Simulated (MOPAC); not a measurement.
# C4H6O (ethoxyacetylene) at RM1

What is the adiabatic ionisation energy of C4H6O (ethoxyacetylene) at RM1? 

The calculation is run with MOPAC 23.2.5.

5 further runs of the same task are left out: 5 set aside as unsound or not needed.

### 1 The structure to begin with

C4H6O: 11 atoms, total charge 0, spin state singlet. As SMILES, `C#COCC`. All atoms were displaced at random from a relaxed shape. The run starts from this shape.

Bond lengths: C1–C2 1.193 Å, C2–O3 1.316 Å, O3–C4 1.427 Å, C4–C5 1.506 Å, C1–H6 1.060 Å, C4–H7 1.092 Å, C4–H8 1.095 Å, C5–H9 1.112 Å, C5–H10 1.092 Å, C5–H11 1.085 Å. Some angles: C1–C2–O3 176.8°, C2–O3–C4 114.6°, O3–C4–C5 112.6°, C2–C1–H6 178.4°, O3–C4–H7 104.4°, O3–C4–H8 108.0°, C5–C4–H7 111.8°, C5–C4–H8 112.4°, C4–C5–H9 110.1°, C4–C5–H10 111.4°.

### 2 A structure relaxation at RM1

Input file calc.mop:

```
RM1 EF CYCLES=300 SINGLET DISP GNORM=0.05 PRECISE BONDS AUX(PRECISION=6) THREADS=1
C4H6O charge 0
C#COCC
C     -0.521263 +1     1.627765 +1     1.893121 +1
C      0.102850 +1     0.731000 +1     1.413138 +1
O      0.829773 +1    -0.261027 +1     0.946131 +1
C      0.210590 +1    -1.010291 +1    -0.098825 +1
C      0.073444 +1    -0.221792 +1    -1.374900 +1
H     -1.082696 +1     2.433624 +1     2.292459 +1
H      0.855830 +1    -1.882258 +1    -0.227113 +1
H     -0.752396 +1    -1.375823 +1     0.271694 +1
H     -0.571271 +1     0.668022 +1    -1.206854 +1
H      1.046668 +1     0.102776 +1    -1.748348 +1
H     -0.395781 +1    -0.843111 +1    -2.130440 +1
```

On the command line:

```bash
$ mopac calc.mop
```

calc.out:

```text
MOPAC v23.2.5
RM1 CALCULATION RESULTS
[...]
 *  GNORM      - EXIT WHEN GRADIENT NORM DROPS BELOW 0.050
[...]
           Empirical Formula: C4 H6 O  =    11 atoms
      MOLECULAR POINT GROUP   :   C1
[...]
 CYCLE:     1 TIME:   0.004 TIME LEFT:  2.00D  GRAD.:    59.721 HEAT:  12.92215
[...]
 CYCLE:    47 TIME:   0.004 TIME LEFT:  2.00D  GRAD.:     0.029 HEAT:  11.18780
[...]
     SCF FIELD WAS ACHIEVED
[...]
                              SUM =         11.18780 KCAL/MOL = FINAL HEAT OF FORMATION
          TOTAL ENERGY            =       -900.56947 EV
          ELECTRONIC ENERGY       =      -2980.90742 EV
          CORE-CORE REPULSION     =       2080.33795 EV
          COSMO AREA              =        116.84 SQUARE ANGSTROMS
          COSMO VOLUME            =        101.84 CUBIC ANGSTROMS
          GRADIENT NORM           =          0.02905          =       0.00876 PER ATOM
          IONIZATION POTENTIAL    =          9.997351 EV
          HOMO LUMO ENERGIES (EV) =         -9.997  1.877
          NO. OF FILLED LEVELS    =         14
          MOLECULAR WEIGHT        =         70.0908         POINT GROUP:  C1
[...]
                             CARTESIAN COORDINATES
   1    C       -0.497511380     1.633683451     1.832681301
   2    C        0.095078717     0.716717421     1.388303382
   3    O        0.831313829    -0.291312967     0.962818530
   4    C        0.203542948    -1.031715555    -0.076543824
   5    C        0.049433970    -0.189675703    -1.332680022
   6    H       -1.020783760     2.452965079     2.232870207
   7    H        0.912186846    -1.875840148    -0.213415924
   8    H       -0.766312740    -1.464340991     0.254759962
   9    H       -0.660286815     0.638936958    -1.194231321
  10    H        1.002050137     0.258095000    -1.650546569
  11    H       -0.320592536    -0.793955102    -2.172814496
           Empirical Formula: C4 H6 O  =    11 atoms
[...]
              NET ATOMIC CHARGES AND DIPOLE CONTRIBUTIONS
  ATOM NO.   TYPE          CHARGE      No. of ELECS.   s-Pop       p-Pop
    1          C          -0.241791        4.2418     1.19374     3.04805
    2          C          -0.020855        4.0209     1.15708     2.86377
    3          O          -0.143300        6.1433     1.85815     4.28515
    4          C           0.042167        3.9578     1.17903     2.77880
    5          C          -0.227752        4.2278     1.16235     3.06541
    6          H           0.206028        0.7940     0.79397
    7          H           0.086329        0.9137     0.91367
    8          H           0.065169        0.9348     0.93483
    9          H           0.078759        0.9212     0.92124
   10          H           0.081580        0.9184     0.91842
   11          H           0.073666        0.9263     0.92633
 DIPOLE           X         Y         Z       TOTAL
 POINT-CHG.    -0.859    -0.517    -1.154     1.529
 HYBRID        -0.201    -0.010    -0.188     0.275
 SUM           -1.060    -0.527    -1.342     1.789
[...]
 * JOB ENDED NORMALLY *
[...]
```

Run time: 0.26 s. Hardware: 1 thread of Intel Xeon Platinum 8259CL at 2.50GHz (Skylake/Cascade Lake), shared host.

The path in brief:

```
step  energy from the first frame kept (eV)  largest force (eV/Å)
   0                                 0.0000                1.4742
   2                                -0.0424                0.4634
   4                                -0.0631                0.5524
   6                                -0.0697                0.2609
   8                                -0.0715                0.2268
  10                                -0.0724                0.1222
  12                                -0.0728                0.0175
  14                                -0.0729                0.0188
  16                                -0.0731                0.0215
  18                                -0.0734                0.0322
  20                                -0.0741                0.0415
  22                                -0.0746                0.0245
  24                                -0.0747                0.0087
  26                                -0.0747                0.0100
  28                                -0.0748                0.0143
  30                                -0.0749                0.0161
  32                                -0.0750                0.0079
  34                                -0.0750                0.0079
  36                                -0.0751                0.0125
  38                                -0.0751                0.0132
  40                                -0.0752                0.0094
  42                                -0.0752                0.0038
  44                                -0.0752                0.0015
  46                                -0.0752                0.0006
```

After the run. Bond lengths: C1–C2 1.179 Å, C2–O3 1.319 Å, O3–C4 1.422 Å, C4–C5 1.520 Å, C1–H6 1.051 Å, C4–H7 1.111 Å, C4–H8 1.112 Å, C5–H9 1.100 Å, C5–H10 1.100 Å, C5–H11 1.099 Å. Some angles: C1–C2–O3 175.5°, C2–O3–C4 112.8°, O3–C4–C5 111.1°, C2–C1–H6 179.6°, O3–C4–H7 101.8°, O3–C4–H8 111.7°, C5–C4–H7 112.6°, C5–C4–H8 111.9°, C4–C5–H9 112.3°, C4–C5–H10 112.1°.

### 3 The doublet cation: a structure relaxation at RM1

Input file run.mop:

```
RM1 DISP GNORM=0.05 CHARGE=1 CYCLES=300 DOUBLET AUX(PRECISION=9) THREADS=1
RM1 optimise

C     -0.497511 +1     1.633683 +1     1.832681 +1
C      0.095079 +1     0.716717 +1     1.388303 +1
O      0.831314 +1    -0.291313 +1     0.962819 +1
C      0.203543 +1    -1.031716 +1    -0.076544 +1
C      0.049434 +1    -0.189676 +1    -1.332680 +1
H     -1.020784 +1     2.452965 +1     2.232870 +1
H      0.912187 +1    -1.875840 +1    -0.213416 +1
H     -0.766313 +1    -1.464341 +1     0.254760 +1
H     -0.660287 +1     0.638937 +1    -1.194231 +1
H      1.002050 +1     0.258095 +1    -1.650547 +1
H     -0.320593 +1    -0.793955 +1    -2.172814 +1
```

On the command line:

```bash
$ mopac run.mop
```

run.out:

```text
MOPAC v23.2.5
RM1 CALCULATION RESULTS
[...]
 *  GNORM      - EXIT WHEN GRADIENT NORM DROPS BELOW 0.050
[...]
           Empirical Formula: C4 H6 O  =    11 atoms
      MOLECULAR POINT GROUP   :   C1
[...]
 CYCLE:     1 TIME:   0.023 TIME LEFT:  2.00D  GRAD.:   210.739 HEAT:  231.0652
[...]
 CYCLE:    93 TIME:   0.004 TIME LEFT:  2.00D  GRAD.:     0.048 HEAT:  224.0876
[...]
     SCF FIELD WAS ACHIEVED
[...]
                              SUM =        224.08755 KCAL/MOL = FINAL HEAT OF FORMATION
          TOTAL ENERGY            =       -891.33727 EV
          ELECTRONIC ENERGY       =      -2968.86391 EV
          CORE-CORE REPULSION     =       2077.52664 EV
          COSMO AREA              =        116.46 SQUARE ANGSTROMS
          COSMO VOLUME            =        101.94 CUBIC ANGSTROMS
          GRADIENT NORM           =          0.04782          =       0.01442 PER ATOM
          IONIZATION POTENTIAL    =         16.587908 EV
          ALPHA SOMO LUMO (EV)    =        -16.588 -5.383
          BETA  SOMO LUMO (EV)    =        -16.960 -8.372
          NO. OF ALPHA ELECTRONS  =         14
          NO. OF BETA  ELECTRONS  =         13
          MOLECULAR WEIGHT        =         70.0908         POINT GROUP:  Cs
[...]
              NET ATOMIC CHARGES AND DIPOLE CONTRIBUTIONS
  ATOM NO.   TYPE          CHARGE      No. of ELECS.   s-Pop       p-Pop
    1          C           0.165586        3.8344     1.24626     2.58816
    2          C           0.040457        3.9595     1.17070     2.78885
    3          O           0.096377        5.9036     1.84452     4.05910
    4          C           0.016355        3.9836     1.21357     2.77008
    5          C          -0.271381        4.2714     1.16346     3.10793
    6          H           0.273119        0.7269     0.72688
    7          H           0.156152        0.8438     0.84385
    8          H           0.156303        0.8437     0.84370
    9          H           0.109838        0.8902     0.89016
   10          H           0.109487        0.8905     0.89051
   11          H           0.147709        0.8523     0.85229
 DIPOLE           X         Y         Z       TOTAL
 POINT-CHG.    -0.533     2.143     0.832     2.360
 HYBRID         0.020    -0.121    -0.134     0.182
 SUM           -0.513     2.022     0.698     2.200
[...]
                    (S**2)  =    0.793944
[...]
 * JOB ENDED NORMALLY *
[...]
```

Wall time 0.63 s (1 thread of Intel Xeon Platinum 8259CL at 2.50GHz (Skylake/Cascade Lake), shared host).

The path in brief:

| step | energy from the first frame kept (eV) | largest force (eV/Å) |
| --- | --- | --- |
| 0 | 0.0000 | 7.4227 |
| 4 | -0.2552 | 0.2530 |
| 8 | -0.2613 | 0.2882 |
| 12 | -0.2701 | 0.0968 |
| 16 | -0.2744 | 0.0510 |
| 20 | -0.2750 | 0.0156 |
| 24 | -0.2759 | 0.0456 |
| 28 | -0.2814 | 0.0674 |
| 32 | -0.2834 | 0.0600 |
| 36 | -0.2860 | 0.1385 |
| 40 | -0.2890 | 0.0634 |
| 44 | -0.2917 | 0.0544 |
| 48 | -0.2945 | 0.0392 |
| 52 | -0.2967 | 0.0635 |
| 56 | -0.2995 | 0.1149 |
| 60 | -0.3017 | 0.0514 |
| 64 | -0.3018 | 0.0679 |
| 68 | -0.3022 | 0.0102 |
| 72 | -0.3023 | 0.0262 |
| 76 | -0.3024 | 0.0428 |
| 80 | -0.3026 | 0.0049 |
| 84 | -0.3026 | 0.0040 |
| 88 | -0.3026 | 0.0019 |
| 92 | -0.3026 | 0.0009 |

After the run. Bond lengths: C1–C2 1.233 Å, C2–O3 1.259 Å, O3–C4 1.450 Å, C4–C5 1.504 Å, C1–H6 1.068 Å, C4–H7 1.118 Å, C4–H8 1.118 Å, C5–H9 1.101 Å, C5–H10 1.101 Å, C5–H11 1.105 Å. Some angles: C1–C2–O3 172.2°, C2–O3–C4 119.8°, O3–C4–C5 114.7°, C2–C1–H6 179.5°, O3–C4–H7 102.1°, O3–C4–H8 102.1°, C5–C4–H7 114.4°, C5–C4–H8 114.4°, C4–C5–H9 113.3°, C4–C5–H10 113.4°.

### 4 What came out

At RM1:

| quantity | value |
| --- | --- |
| run 1, RM1: total energy at the end | -33.09532 Eh |
| run 1, RM1: dipole moment | 1.79 D |
| run 1, RM1: HOMO energy | -10.00 eV |
| run 1, RM1: LUMO energy | 1.88 eV |
| run 1, RM1: HOMO–LUMO gap | 11.87 eV |
| run 1, RM1: heat of formation | 11.2 kcal/mol |
| doublet cation: total energy at the end | -32.75604 Eh |
| doublet cation: HOMO energy (over α and β) | -16.59 eV |
| doublet cation: LUMO energy (over α and β) | -8.37 eV |
| doublet cation: heat of formation | 224.1 kcal/mol |
| doublet cation: ⟨S²⟩ | 0.794 |
| adiabatic ionisation energy (to the doublet cation, no zero-point term) | 9.232 eV |

What this shows: The adiabatic ionisation energy (to the doublet cation, no zero-point term) is 9.23 eV (213 kcal/mol). The optimisation (run 1, RM1) took 46 steps and changed the energy by -0.075 eV. The optimisation (doublet cation) took 92 steps and changed the energy by -0.303 eV.
